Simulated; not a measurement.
Born–Oppenheimer molecular dynamics of BFH₃N (6 atoms, charge 0, multiplicity 1). It starts from a relaxed structure.

Method: RKS r2SCANh-D4/def2-SVP.

```
ensemble        : NVT, Langevin thermostat
time step       : 0.5 fs
steps asked     : 150
set temperature : 300 K
friction        : 0.02 /fs
seed            : 65637
```

Frames 5 fs apart, positions in Å, forces in eV/Å.

Velocities at 15 fs (Å/ps):

```
B 2.15 3.09 4.33
H -14.52 -11.41 -16.04
N 0.70 1.44 -2.09
H 4.99 -5.41 7.28
H 17.77 -11.35 23.11
F 0.23 4.38 -0.84
```

```xyz
6
Properties=species:S:1:pos:R:3:forces:R:3 time_fs=15 energy_less_start_eV=0.090 T=169
B 0.060 -0.050 -0.035 -0.36 0.50 -0.86
H -0.158 -0.728 0.912 0.04 -0.20 0.47
N 1.278 0.001 -0.716 0.95 -0.91 1.61
H 2.180 -0.355 -0.324 -1.38 0.46 -0.75
H 1.338 0.609 -1.500 0.38 0.54 -0.74
F -0.955 0.687 -0.550 0.38 -0.38 0.27
6
Properties=species:S:1:pos:R:3:forces:R:3 time_fs=20 energy_less_start_eV=0.191 T=234
B 0.064 -0.034 -0.030 -0.59 -0.36 -0.77
H -0.223 -0.825 0.871 0.43 0.59 -0.22
N 1.292 -0.002 -0.709 -1.91 2.28 -1.86
H 2.108 -0.343 -0.322 2.07 -1.05 0.84
H 1.450 0.661 -1.528 -0.36 -1.25 1.66
F -0.942 0.709 -0.545 0.36 -0.21 0.35
6
Properties=species:S:1:pos:R:3:forces:R:3 time_fs=25 energy_less_start_eV=0.136 T=262
B 0.070 -0.006 -0.047 0.02 -1.22 -0.24
H -0.180 -0.846 0.791 0.13 0.35 0.25
N 1.301 0.010 -0.692 1.20 -1.66 2.36
H 2.135 -0.463 -0.265 -1.31 0.67 -0.83
H 1.505 0.623 -1.423 0.49 1.24 -1.43
F -0.917 0.728 -0.526 -0.53 0.61 -0.12
6
Properties=species:S:1:pos:R:3:forces:R:3 time_fs=30 energy_less_start_eV=0.130 T=266
B 0.081 0.006 -0.068 0.55 -1.30 0.30
H -0.124 -0.803 0.773 -0.15 -0.23 0.63
N 1.320 0.019 -0.663 0.65 1.89 -1.83
H 2.060 -0.528 -0.301 0.83 -0.58 0.29
H 1.613 0.689 -1.422 -0.52 -1.08 1.21
F -0.891 0.744 -0.501 -1.36 1.30 -0.58
6
Properties=species:S:1:pos:R:3:forces:R:3 time_fs=35 energy_less_start_eV=0.118 T=282
B 0.102 -0.009 -0.088 -0.58 -1.19 1.56
H -0.106 -0.815 0.857 0.08 0.60 -0.85
N 1.348 0.042 -0.654 0.73 -1.68 1.16
H 2.053 -0.620 -0.335 -0.20 0.35 -0.12
H 1.683 0.689 -1.299 0.50 1.35 -1.48
F -0.882 0.769 -0.486 -0.53 0.57 -0.27
6
Properties=species:S:1:pos:R:3:forces:R:3 time_fs=40 energy_less_start_eV=0.159 T=172
B 0.117 -0.045 -0.086 -0.71 1.78 -0.64
H -0.076 -0.753 0.820 -0.28 -0.91 0.58
N 1.382 0.057 -0.642 1.39 0.38 -1.11
H 2.050 -0.676 -0.386 -0.14 0.63 -0.16
H 1.761 0.761 -1.336 -0.96 -1.33 1.17
F -0.885 0.790 -0.478 0.69 -0.55 0.16
6
Properties=species:S:1:pos:R:3:forces:R:3 time_fs=45 energy_less_start_eV=0.153 T=306
B 0.126 -0.056 -0.087 -0.10 1.16 0.04
H -0.079 -0.825 0.858 0.00 0.20 -0.74
N 1.429 0.057 -0.638 -1.74 -1.19 1.34
H 2.096 -0.651 -0.401 0.38 -0.28 0.25
H 1.780 0.690 -1.298 0.19 1.15 -1.19
F -0.885 0.803 -0.463 1.28 -1.05 0.29
6
Properties=species:S:1:pos:R:3:forces:R:3 time_fs=50 energy_less_start_eV=0.135 T=277
B 0.138 -0.054 -0.084 0.19 0.35 0.03
H -0.107 -0.896 0.794 0.12 0.46 -0.63
N 1.455 0.043 -0.623 0.07 0.26 -0.56
H 2.199 -0.633 -0.377 -0.88 0.67 -0.12
H 1.779 0.720 -1.357 -0.72 -0.92 1.09
F -0.866 0.802 -0.451 1.22 -0.81 0.18
6
Properties=species:S:1:pos:R:3:forces:R:3 time_fs=55 energy_less_start_eV=0.108 T=296
B 0.150 -0.051 -0.089 0.76 0.43 -0.76
H -0.121 -0.904 0.657 -0.26 -0.74 0.82
N 1.472 0.025 -0.601 -2.73 0.49 0.53
H 2.191 -0.571 -0.288 0.92 -0.69 0.23
H 1.681 0.693 -1.302 0.60 0.66 -0.69
F -0.834 0.795 -0.451 0.71 -0.15 -0.13
6
Properties=species:S:1:pos:R:3:forces:R:3 time_fs=60 energy_less_start_eV=0.158 T=252
B 0.166 -0.047 -0.106 -0.83 -2.04 1.29
H -0.181 -1.019 0.625 0.39 0.94 -0.41
N 1.467 0.020 -0.561 0.92 0.81 -0.77
H 2.228 -0.567 -0.177 -0.81 0.68 -0.68
H 1.694 0.730 -1.289 0.23 -0.85 0.98
F -0.801 0.791 -0.451 0.10 0.46 -0.40
6
Properties=species:S:1:pos:R:3:forces:R:3 time_fs=65 energy_less_start_eV=0.083 T=289
B 0.162 -0.079 -0.105 -0.28 0.31 -0.41
H -0.147 -1.000 0.536 -0.40 -0.76 0.85
N 1.471 0.028 -0.526 -0.61 1.44 -0.97
H 2.181 -0.548 -0.172 1.08 -0.92 0.36
H 1.768 0.737 -1.194 0.06 -0.13 0.31
F -0.774 0.802 -0.473 0.16 0.07 -0.13
6
Properties=species:S:1:pos:R:3:forces:R:3 time_fs=70 energy_less_start_eV=0.038 T=322
B 0.152 -0.107 -0.110 0.12 -0.01 -0.08
H -0.176 -1.063 0.568 -0.06 0.29 -0.08
N 1.480 0.036 -0.513 1.19 -0.74 0.41
H 2.225 -0.602 -0.165 -1.00 0.72 -0.49
H 1.847 0.774 -1.108 -0.25 -0.06 0.17
F -0.746 0.808 -0.498 0.00 -0.20 0.07
```

Of the whole run (75 fs, mean temperature of the second half 259 K): The mean temperature of the second half is 14 % below the set value. A run of 0.075 ps of so small a system gives no equilibrium averages.

Time of the run: 4.7 min on 1 thread of Arm Neoverse V1 (shared host), peak memory 0.11 GiB.
